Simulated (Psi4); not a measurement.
# C3H4F2 (SMILES F/C=C\CF) at B2PLYP/6-31G(d) (density fitting for correlation, spherical functions)

What is the vertical singlet–triplet gap of C3H4F2 at B2PLYP/6-31G* (density fitting for correlation, spherical functions)? 

The results are computed with Psi4 1.11.

2 further runs of the same task are left out: 2 set aside as unsound or not needed.

## 1. The system as given

C3H4F2: 9 atoms, total charge 0, spin state singlet. SMILES: `F/C=C\CF`. Geometry: relaxed at PBE0-D4/def2-TZVP. This is one conformer, not always the lowest.

Bond lengths: F1–C2 1.336 Å, C2–C3 1.320 Å, C3–C4 1.485 Å, C4–F5 1.387 Å, C2–H6 1.084 Å, C3–H7 1.084 Å, C4–H8 1.095 Å, C4–H9 1.091 Å. Some angles: F1–C2–C3 122.6°, C2–C3–C4 124.9°, C3–C4–F5 109.9°, F1–C2–H6 112.2°, C3–C2–H6 125.2°, C2–C3–H7 117.2°, C4–C3–H7 117.9°, C3–C4–H8 111.0°, C3–C4–H9 111.5°, F5–C4–H8 107.0°.

## 2. A single-point energy at B2PLYP/6-31G(d) (density fitting for correlation, spherical functions)

Contents of run_ase.py:

```python
import numpy as np
from ase.calculators.psi4 import Psi4
from ase import Atoms

a = Atoms(['F', 'C', 'C', 'C', 'F', 'H', 'H', 'H', 'H'], positions=[
    [-1.771300, 0.696200, -0.764200],
    [-0.756800, -0.083800, -1.148800],
    [0.269900, -0.355400, -0.364300],
    [0.439500, 0.155200, 1.019400],
    [1.656600, 0.811400, 1.133700],
    [-0.888900, -0.458700, -2.156900],
    [1.042400, -1.001300, -0.765600],
    [0.449800, -0.666700, 1.742700],
    [-0.352600, 0.856800, 1.286900],
])
calc = Psi4(atoms=a, method='b2plyp', basis='6-31G*', memory='2200MB', num_threads=1, charge=0, multiplicity=1, label='c3h4f2')
calc.psi4.set_options({'puream': True, 'e_convergence': 1e-09, 'd_convergence': 1e-08, 'scf_type': 'pk', 'dft_radial_points': 99, 'dft_spherical_points': 590, 'num_frozen_docc': 5})
a.calc = calc

print(f'energy: {a.get_potential_energy():.6f} eV')
```

Started as:

```console
$ python run_ase.py
```

c3h4f2.dat:

```text
[...]
  Running in c1 symmetry.
[...]
  Nuclear repulsion =  168.442552110584870
[...]
  Multiplicity = 1
[...]
  Nalpha       = 20
  Nbeta        = 20
[...]
    Number of basis functions: 78
[...]
   @RKS iter   1:  -315.73983268537302   -5.69565e-01   5.49333e-03 ADIIS/DIIS
[...]
   @RKS iter  12:  -315.82900998976646   -2.27374e-12   4.98936e-09 DIIS
[...]
    Orbital Energies [Eh]
    ---------------------
    Doubly Occupied:
       1A    -25.379887     2A    -25.332135     3A    -10.717880
       4A    -10.699420     5A    -10.631645     6A     -1.395678
       7A     -1.340777     8A     -0.921853     9A     -0.800859
      10A     -0.687879    11A     -0.625985    12A     -0.593376
      13A     -0.570148    14A     -0.553622    15A     -0.548980
      16A     -0.503726    17A     -0.470316    18A     -0.414971
      19A     -0.413539    20A     -0.316300
[...]
  @RKS Final Energy:  -315.82900998976646
   => Energetics <=
    Nuclear Repulsion Energy =            168.4425521105848702
    One-Electron Energy =                -769.3747365896704196
    Two-Electron Energy =                 303.6443827498893029
    DFT Exchange-Correlation Energy =     -18.5412082605702295
    Empirical Dispersion Energy =           0.0000000000000000
    VV10 Nonlocal Energy =                  0.0000000000000000
    Total Energy =                       -315.8290099897664618
[...]
 Multipole Moments:
 ------------------------------------------------------------------------------------
     Multipole            Electronic (a.u.)      Nuclear  (a.u.)        Total (a.u.)
 ------------------------------------------------------------------------------------
 L = 1.  Multiply by 2.5417464519 to convert [e a0] to [Debye]
 Dipole X            :         -0.6737423            0.4028085           -0.2709338
 Dipole Y            :          2.5219073           -3.1846751           -0.6627678
 Dipole Z            :         -0.0388523           -0.2769026           -0.3157549
 Magnitude           :                                                    0.7825391
[...]
```

On the terminal:

```text
energy: -8600.508734 eV
```

Run time: 9.3 s. Hardware: 1 thread of AMD EPYC 9R45 (Zen 5), shared host; peak memory 1.3 GiB.

## 3. The triplet, same level

Contents of input.dat:

```
memory 2200 MB

molecule {
  0 3
  F
  C 1 r2
  C 2 r3 1 a3
  C 3 r4 2 a4 1 d4
  F 4 r5 3 a5 2 d5
  H 2 r6 3 a6 4 d6
  H 3 r7 2 a7 6 d7
  H 4 r8 5 a8 3 d8
  H 4 r9 8 a9 5 d9

  r2 = 1.336236
  r3 = 1.320348
  a3 = 122.6449
  r4 = 1.484622
  a4 = 124.87974
  d4 = -0.08389
  r5 = 1.387442
  a5 = 109.85592
  d5 = -124.72774
  r6 = 1.083636
  a6 = 125.19573
  d6 = -179.58305
  r7 = 1.083967
  a7 = 117.17873
  d7 = 0.30447
  r8 = 1.094892
  a8 = 106.9992
  d8 = 120.60351
  r9 = 1.091431
  a9 = 109.11501
  d9 = -116.85365
  units angstrom
  symmetry c1
}

set basis 6-31G*
set reference uks
set puream true
set e_convergence 1e-09
set d_convergence 1e-08
set scf_type pk
set dft_radial_points 99
set dft_spherical_points 590
set num_frozen_docc 5
set maxiter 100

energy_value, wavefunction = energy("b2plyp", return_wfn=True)
```

Started as:

```console
$ psi4 -n 1 input.dat output.dat
```

output.dat:

```text
[...]
  Running in c1 symmetry.
[...]
  Nuclear repulsion =  168.442565641322005
[...]
  Multiplicity = 3
[...]
  Nalpha       = 21
  Nbeta        = 19
[...]
    Number of basis functions: 78
[...]
   @UKS iter   1:  -315.57113420279245   -4.00865e-01   5.09949e-03 ADIIS/DIIS
[...]
   @UKS iter  15:  -315.67250366194423   -1.53477e-12   3.67228e-09 DIIS
[...]
   @S^2 Observed:                2.010999650E+00
[...]
    Orbital Energies [Eh]
    ---------------------
    Alpha Occupied:
       1A    -25.383423     2A    -25.330304     3A    -10.699446
       4A    -10.691078     5A    -10.639088     6A     -1.398880
       7A     -1.341763     8A     -0.956796     9A     -0.811039
      10A     -0.697627    11A     -0.628449    12A     -0.597909
      13A     -0.592219    14A     -0.567563    15A     -0.552529
      16A     -0.508421    17A     -0.473985    18A     -0.426806
      19A     -0.416801    20A     -0.395043    21A     -0.160649
    Alpha Virtual:
      22A      0.157618    23A      0.172272    24A      0.208156
      25A      0.223792    26A      0.233175    27A      0.248948
[...]
  @UKS Final Energy:  -315.67250366194423
   => Energetics <=
    Nuclear Repulsion Energy =            168.4425656413220054
    One-Electron Energy =                -769.2199224248602150
    Two-Electron Energy =                 303.6748355092104248
    DFT Exchange-Correlation Energy =     -18.5699823876165198
    Empirical Dispersion Energy =           0.0000000000000000
    VV10 Nonlocal Energy =                  0.0000000000000000
    Total Energy =                       -315.6725036619442335
[...]
 Multipole Moments:
 ------------------------------------------------------------------------------------
     Multipole            Electronic (a.u.)      Nuclear  (a.u.)        Total (a.u.)
 ------------------------------------------------------------------------------------
 L = 1.  Multiply by 2.5417464519 to convert [e a0] to [Debye]
 Dipole X            :         -1.7041262            2.2604607            0.5563345
 Dipole Y            :         -0.0764824            0.4833088            0.4068264
 Dipole Z            :         -1.9280621            2.2445068            0.3164447
 Magnitude           :                                                    0.7583884
[...]
```

It took 18 s on 1 thread of AMD EPYC 9R45 (Zen 5), shared host; peak memory 1.3 GiB.

## 4. Results

Level: B2PLYP/6-31G* (density fitting for correlation, spherical functions), 5 core orbitals frozen.

| quantity | value |
| --- | --- |
| singlet: total energy | -316.06287 Eh |
| singlet: HOMO energy (SCF part's orbitals) | -8.61 eV |
| singlet: LUMO energy (SCF part's orbitals) | 1.98 eV |
| singlet: HOMO–LUMO gap (SCF part's orbitals) | 10.58 eV |
| triplet: total energy | -315.89219 Eh |
| triplet: HOMO energy (SCF part's orbitals) (highest over α and β) | -4.37 eV |
| triplet: LUMO energy (SCF part's orbitals) (lowest over α and β) | -2.20 eV |
| triplet: ⟨S²⟩ | 2.011 |
| vertical energy of the triplet above the singlet | 4.644 eV |

What this shows: At this shape the triplet lies 4.64 eV (448 kJ/mol) above the singlet.
